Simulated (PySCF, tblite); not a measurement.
# H₃S+: changes of charge

Wanted: changes of charge for H₃S+ (`[SH3+]`).

Computed with tblite 0.8.0 and PySCF 2.14.0 and routines of our own; the level stands in each step. Atoms count from 0.

### 1 The starting structure

4 atoms, charge 1, multiplicity 1; geometry from: start built from the parent or by distance geometry.

### 2 Geometry optimisation with GFN2-xTB

The job: settings as JSON, then the geometry in Å.

```
{"job": {"kind": "relax", "xc": "GFN2-xTB", "basis": "xTB"}, "charge": 1, "multiplicity": 1}
S     -0.003100    -0.004300     0.333100
H     -0.508400     1.200400    -0.138000
H      1.287400    -0.145000    -0.105000
H     -0.755500    -1.041500    -0.135800
```

Launch:

```sh
> OMP_NUM_THREADS=1 python redox_run.py task.json out
```

This one command runs all jobs of the session in turn.

The log of the run:

```text
step      E/eV     max force
  0    -115.80443    2.067
  1    -115.90352    1.706
  2    -116.17886    1.530
  3    -116.23121    0.821
  4    -116.26904    0.341
  5    -116.28354    0.189
  6    -116.28477    0.020
  7    -116.28478    0.007
```

Along the way:

```
step  energy from step 0 (eV)  largest force (eV/Å)
   0                   0.0000                2.0672
   1                  -0.0991                1.7061
   2                  -0.3744                1.5296
   3                  -0.4268                0.8211
   4                  -0.4646                0.3407
   5                  -0.4791                0.1893
   6                  -0.4803                0.0202
   7                  -0.4804                0.0068
```

Distances of close pairs at the start and the end, largest changes first:

```
 bond  before (Å)  after (Å)  change (Å)
S0–H1       1.389      1.355      -0.034
S0–H2       1.370      1.355      -0.015
S0–H3       1.364      1.355      -0.009
```

The next job starts from the end point, and lists it.

### 3 Vibrational analysis with GFN2-xTB

The job: settings as JSON, then the geometry in Å.

```
{"job": {"kind": "ir", "xc": "GFN2-xTB", "basis": "xTB"}, "charge": 1, "multiplicity": 1}
S     -0.004923     0.004319     0.535878
H     -0.446630     1.049579    -0.204997
H      1.141777    -0.127044    -0.173892
H     -0.669756    -0.917309    -0.202697
```

The log of the run:

```text
mode    cm-1     km/mol
  1    1037.3      0.93
  2    1073.2      0.00
  3    1074.2      0.00
  4    2277.7      5.70
  5    2278.8      5.82
  6    2283.9      8.25
ZPE 59.963  H(298)-E 70.109  G(298)-E 7.651 kJ/mol  S 209.49 J/(mol K)
```

Which atoms move in the most intense modes:

```
cm⁻¹  km/mol                      atoms
1037     0.9  H1 31 %, H3 31 %, H2 31 %
2278     5.7           H3 72 %, H1 21 %
2279     5.8           H1 52 %, H2 39 %
2284     8.2  H2 55 %, H1 24 %, H3 19 %
```

### 4 Geometry optimisation at PBE0-D3(BJ)/def2-SVP

The job: settings as JSON, then the geometry in Å.

```
{"job": {"xc": "PBE0", "basis": "def2-SVP", "d3": "d3bj", "grid": 1, "kind": "geom"}, "charge": 1, "multiplicity": 1}
S     -0.004923     0.004319     0.535878
H     -0.446630     1.049579    -0.204997
H      1.141777    -0.127044    -0.173892
H     -0.669756    -0.917309    -0.202697
```

The log of the run:

```text
step   0  E = -399.40121781  max force = 0.004851
step   1  E = -399.40140128  max force = 0.002446
step   2  E = -399.40141382  max force = 0.000101
optimisation converged
```

It took 0.84 s on 1 thread of Intel Xeon Platinum 8488C, shared host.

Relaxation path:

```
step  energy from step 0 (eV)  largest force component (eV/Å)
   0                   0.0000                          0.2494
   1                  -0.0050                          0.1258
   2                  -0.0053                          0.0052
```

Distances of close pairs at the start and the end, largest changes first:

```
 bond  before (Å)  after (Å)  change (Å)
S0–H2       1.355      1.364      +0.009
S0–H1       1.355      1.364      +0.009
S0–H3       1.355      1.364      +0.009
```

The end geometry stands in the next job.

```
                         at the end point                value
  point group (found at 0.08 Å tolerance)                  C3v
rotational constants (GHz, main isotopes)  146.1, 146.1, 124.3
```

### 5 Harmonic vibrations (H3S+): PBE0-D3(BJ)/def2-SVP

The job: settings as JSON, then the geometry in Å.

```
{"job": {"xc": "PBE0", "basis": "def2-SVP", "d3": "d3bj", "grid": 2, "kind": "hessian"}, "charge": 1, "multiplicity": 1}
S     -0.003919     0.002938     0.527110
H     -0.454935     1.065328    -0.199993
H      1.160218    -0.128289    -0.171640
H     -0.681023    -0.930335    -0.201696
```

The log of the run:

```text
coarse grid: 3488 points
cycle   1  E = -399.3533023787  dE =  2.618e-01  |g| = 1.838e-01  |ddm| = 1.567e+00
cycle   2  E = -399.3642228490  dE = -1.092e-02  |g| = 8.958e-02  |ddm| = 4.584e-01
cycle   3  E = -399.3664319946  dE = -2.209e-03  |g| = 1.210e-02  |ddm| = 1.247e-01
cycle   4  E = -399.3664667681  dE = -3.477e-05  |g| = 4.330e-03  |ddm| = 1.861e-02
cycle   5  E = -399.3664727431  dE = -5.975e-06  |g| = 1.624e-04  |ddm| = 4.919e-03
final grid: 27864 points
cycle   6  E = -399.4014186943  dE = -4.857e-06  |g| = 3.000e-03  |ddm| = 1.454e-02
cycle   7  E = -399.4014195298  dE = -8.355e-07  |g| = 2.452e-03  |ddm| = 6.804e-03
cycle   8  E = -399.4014212345  dE = -1.705e-06  |g| = 6.598e-05  |ddm| = 3.125e-03
cycle   9  E = -399.4014212359  dE = -1.422e-09  |g| = 1.162e-05  |ddm| = 7.023e-05
cycle  10  E = -399.4014212359  dE = -4.599e-11  |g| = 6.093e-07  |ddm| = 1.297e-05
converged SCF energy = -399.4014212359

mode    cm-1
  1    1033.3
  2    1196.0
  3    1196.0
  4    2623.1
  5    2647.4
  6    2647.6
ZPE 67.849  H(298)-E 77.940  G(298)-E 15.500 kJ/mol  S 209.43 J/(mol K)
```

It took 3 s on 1 thread of Intel Xeon Platinum 8488C, shared host.

Zero-point energy 67.85 kJ/mol (xTB gave 59.96).

### 6 Single point (H₃S+): PBE0-D3(BJ)/ma-def2-TZVP

Geometry: PBE0-D3(BJ)/def2-SVP.

The job: settings as JSON, then the geometry in Å.

```
{"job": {"kind": "sp", "xc": "PBE0", "basis": "ma-def2-TZVP", "d3": "d3bj", "grid": 2}, "charge": 1, "multiplicity": 1}
S     -0.003919     0.002938     0.527110
H     -0.454935     1.065328    -0.199993
H      1.160218    -0.128289    -0.171640
H     -0.681023    -0.930335    -0.201696
```

The log of the run:

```text
coarse grid: 3488 points
cycle   1  E = -399.5268669682  dE =  2.730e-01  |g| = 1.992e-01  |ddm| = 1.151e+00
cycle   2  E = -399.5385866366  dE = -1.172e-02  |g| = 1.166e-01  |ddm| = 3.080e-01
cycle   3  E = -399.5412108063  dE = -2.624e-03  |g| = 1.352e-02  |ddm| = 1.056e-01
cycle   4  E = -399.5412359898  dE = -2.518e-05  |g| = 4.335e-03  |ddm| = 1.045e-02
cycle   5  E = -399.5412411260  dE = -5.136e-06  |g| = 9.728e-04  |ddm| = 3.604e-03
final grid: 27864 points
cycle   6  E = -399.5423497448  dE = -8.265e-06  |g| = 5.568e-03  |ddm| = 1.236e-02
cycle   7  E = -399.5423509190  dE = -1.174e-06  |g| = 4.492e-03  |ddm| = 6.994e-03
cycle   8  E = -399.5423547197  dE = -3.801e-06  |g| = 1.840e-04  |ddm| = 3.468e-03
cycle   9  E = -399.5423547304  dE = -1.071e-08  |g| = 2.237e-05  |ddm| = 1.474e-04
cycle  10  E = -399.5423547305  dE = -1.353e-10  |g| = 5.554e-06  |ddm| = 1.750e-05
converged SCF energy = -399.5423547305
```

Wall time 0.44 s (1 thread of Intel Xeon Platinum 8488C, shared host).

### 7 Single point (H3S radical): PBE0-D3(BJ)/ma-def2-TZVP

Geometry: PBE0-D3(BJ)/def2-SVP, that of another charge or spin state.

The job: settings as JSON, then the geometry in Å.

```
{"job": {"kind": "sp", "xc": "PBE0", "basis": "ma-def2-TZVP", "d3": "d3bj", "grid": 2}, "charge": 0, "multiplicity": 2}
S     -0.003919     0.002938     0.527110
H     -0.454935     1.065328    -0.199993
H      1.160218    -0.128289    -0.171640
H     -0.681023    -0.930335    -0.201696
```

The log of the run:

```text
final grid: 27864 points
cycle   1  E = -399.6986590070  dE = -1.007e-02  |g| = 1.640e-01  |ddm| = 1.390e+00
cycle   2  E = -399.7003071282  dE = -1.648e-03  |g| = 1.651e-01  |ddm| = 8.400e-01
cycle   3  E = -399.7125887027  dE = -1.228e-02  |g| = 6.979e-03  |ddm| = 3.448e-01
cycle   4  E = -399.7126234214  dE = -3.472e-05  |g| = 2.222e-03  |ddm| = 2.673e-02
cycle   5  E = -399.7126337806  dE = -1.036e-05  |g| = 1.189e-03  |ddm| = 2.476e-02
cycle   6  E = -399.7126424292  dE = -8.649e-06  |g| = 8.796e-04  |ddm| = 2.732e-02
cycle   7  E = -399.7126512933  dE = -8.864e-06  |g| = 8.963e-04  |ddm| = 3.036e-02
cycle   8  E = -399.7126582980  dE = -7.005e-06  |g| = 8.803e-04  |ddm| = 2.402e-02
cycle   9  E = -399.7126748420  dE = -1.654e-05  |g| = 8.660e-04  |ddm| = 5.710e-02
cycle  10  E = -399.7127093467  dE = -3.450e-05  |g| = 8.365e-04  |ddm| = 1.205e-01
cycle  11  E = -399.7127374226  dE = -2.808e-05  |g| = 8.201e-04  |ddm| = 9.859e-02
cycle  12  E = -399.7127593416  dE = -2.192e-05  |g| = 8.092e-04  |ddm| = 7.927e-02
cycle  13  E = -399.7127898119  dE = -3.047e-05  |g| = 7.488e-04  |ddm| = 1.131e-01
cycle  14  E = -399.7128635049  dE = -7.369e-05  |g| = 1.217e-03  |ddm| = 3.447e-01
cycle  15  E = -399.7128193796  dE =  4.413e-05  |g| = 8.449e-04  |ddm| = 2.256e-01
cycle  16  E = -399.7128715505  dE = -5.217e-05  |g| = 5.394e-04  |ddm| = 2.734e-01
cycle  17  E = -399.7128883666  dE = -1.682e-05  |g| = 3.503e-03  |ddm| = 3.944e-01
cycle  18  E = -399.7128955137  dE = -7.147e-06  |g| = 2.039e-03  |ddm| = 8.619e-02
cycle  19  E = -399.7128971396  dE = -1.626e-06  |g| = 4.323e-04  |ddm| = 6.606e-02
cycle  20  E = -399.7128996674  dE = -2.528e-06  |g| = 1.883e-04  |ddm| = 8.166e-02
cycle  21  E = -399.7128998492  dE = -1.817e-07  |g| = 3.454e-05  |ddm| = 1.931e-02
cycle  22  E = -399.7128998469  dE =  2.221e-09  |g| = 1.710e-05  |ddm| = 1.324e-03
converged SCF energy = -399.7128998469
```

Run time: 1.9 s. Hardware: 1 thread of Intel Xeon Platinum 8488C, shared host.

### 8 Geometry optimisation with GFN2-xTB

This step treats H₃S radical, labelled `S.[H]` (the label fixes atoms and charge, not where charge and spin sit).

The job: settings as JSON, then the geometry in Å.

```
{"job": {"kind": "relax", "xc": "GFN2-xTB", "basis": "xTB"}, "charge": 0, "multiplicity": 2}
S      0.012300    -0.003200     0.521800
H     -0.465700     1.074000    -0.223000
H      1.177700    -0.135900    -0.168400
H     -0.683500    -0.915700    -0.222300
```

The log of the run:

```text
step      E/eV     max force
  0    -125.58746    3.356
  1    -125.76642    2.137
  2    -125.92719    1.455
  3    -126.01465    1.949
  4    -126.12300    3.118
  5    -126.27931    2.784
  6    -126.27194    6.664
  7    -126.63576    1.795
  8    -126.72906    0.985
  9    -126.76213    0.643
 10    -126.76867    0.254
 11    -126.77205    0.215
 12    -126.77968    0.193
 13    -126.78287    0.159
 14    -126.78565    0.113
 15    -126.78771    0.131
 16    -126.78947    0.153
 17    -126.79091    0.143
 18    -126.79383    0.106
 19    -126.79683    0.081
 20    -126.79832    0.034
 21    -126.79856    0.013
 22    -126.79858    0.004
```

Step by step: (the energy doesn't fall at every step)

```
step  energy from step 0 (eV)  largest force (eV/Å)
   0                   0.0000                3.3555
   1                  -0.1790                2.1371
   2                  -0.3397                1.4550
   3                  -0.4272                1.9486
   4                  -0.5355                3.1176
   5                  -0.6919                2.7837
   6                  -0.6845                6.6635
   7                  -1.0483                1.7955
   8                  -1.1416                0.9849
   9                  -1.1747                0.6425
  10                  -1.1812                0.2540
  11                  -1.1846                0.2151
  12                  -1.1922                0.1935
  13                  -1.1954                0.1592
  14                  -1.1982                0.1132
  15                  -1.2003                0.1309
  16                  -1.2020                0.1531
  17                  -1.2035                0.1429
  18                  -1.2064                0.1057
  19                  -1.2094                0.0807
  20                  -1.2109                0.0338
  21                  -1.2111                0.0133
  22                  -1.2111                0.0041
```

Distances of close pairs at the start and the end, largest changes first:

```
 bond  before (Å)  after (Å)  change (Å)
S0–H1       1.394      2.215      +0.821
S0–H3       1.368      1.328      -0.040
S0–H2       1.361      1.328      -0.033
```

The final coordinates are the input of the step that follows.

### 9 Vibrational analysis with GFN2-xTB

The job: settings as JSON, then the geometry in Å.

```
{"job": {"kind": "ir", "xc": "GFN2-xTB", "basis": "xTB"}, "charge": 0, "multiplicity": 2}
S      0.137336    -0.285506     0.718727
H     -0.620595     1.393778    -0.510283
H      1.140849    -0.152463    -0.140986
H     -0.616781    -0.936622    -0.159385
```

The log of the run:

```text
mode    cm-1     km/mol
  1     394.5     16.78
  2     406.0     76.86
  3     729.2      0.06
  4    1137.7      1.97
  5    2467.3     70.07
  6    2475.0     95.19
ZPE 45.516  H(298)-E 57.378  G(298)-E -13.436 kJ/mol  S 237.51 J/(mol K)
```

Which atoms move in the most intense modes:

```
cm⁻¹  km/mol                      atoms
 394    16.8  H2 54 %, H1 28 %, H3 17 %
 406    76.9  H3 54 %, H1 25 %, H2 17 %
 729     0.1                    H1 97 %
1138     2.0           H2 48 %, H3 48 %
2467    70.1           H2 50 %, H3 47 %
2475    95.2           H3 50 %, H2 47 %
```

### 10 Relaxing the molecule at PBE0-D3(BJ)/def2-SVP

This step treats H₃S radical, labelled `S.[H]` (the label fixes atoms and charge, not where charge and spin sit).

The job: settings as JSON, then the geometry in Å.

```
{"job": {"xc": "PBE0", "basis": "def2-SVP", "d3": "d3bj", "grid": 1, "kind": "geom"}, "charge": 0, "multiplicity": 2}
S     -0.003919     0.002938     0.527110
H     -0.454935     1.065328    -0.199993
H      1.160218    -0.128289    -0.171640
H     -0.681023    -0.930335    -0.201696
```

The log of the run:

```text
step   0  E = -399.55309233  max force = 0.088482
step   1  E = -399.58365967  max force = 0.044269
step   2  E = -399.61005081  max force = 0.026582
step   3  E = -399.61849647  max force = 0.016809
step   4  E = -399.61987021  max force = 0.011838
step   5  E = -399.62094129  max force = 0.004231
step   6  E = -399.62164529  max force = 0.001862
step   7  E = -399.62193758  max force = 0.002233
step   8  E = -399.62214804  max force = 0.002167
step   9  E = -399.62221510  max force = 0.000947
step  10  E = -399.62222534  max force = 0.000560
step  11  E = -399.62222963  max force = 0.000463
step  12  E = -399.62223345  max force = 0.000388
optimisation converged
```

It took 4.5 s on 1 thread of Intel Xeon Platinum 8488C, shared host.

The steps of the relaxation:

```
step  energy from step 0 (eV)  largest force component (eV/Å)
   0                   0.0000                          4.5499
   1                  -0.8318                          2.2764
   2                  -1.5499                          1.3669
   3                  -1.7797                          0.8644
   4                  -1.8171                          0.6087
   5                  -1.8463                          0.2176
   6                  -1.8654                          0.0957
   7                  -1.8734                          0.1148
   8                  -1.8791                          0.1114
   9                  -1.8809                          0.0487
  10                  -1.8812                          0.0288
  11                  -1.8813                          0.0238
  12                  -1.8814                          0.0200
```

Distances of close pairs at the start and the end, largest changes first:

```
 bond  before (Å)  after (Å)  change (Å)
S0–H1       1.364      3.045      +1.681
S0–H2       1.364      1.349      -0.015
S0–H3       1.364      1.349      -0.015
```

The next job starts from the end point, and lists it.

```
                         at the end point                  value
  point group (found at 0.08 Å tolerance)                     Cs
rotational constants (GHz, main isotopes)  141.8, 47.105, 46.053
                        dipole moment (D)                   1.37
                                     ⟨S²⟩                  0.750
```

(Part 1 of 3 ends here.)
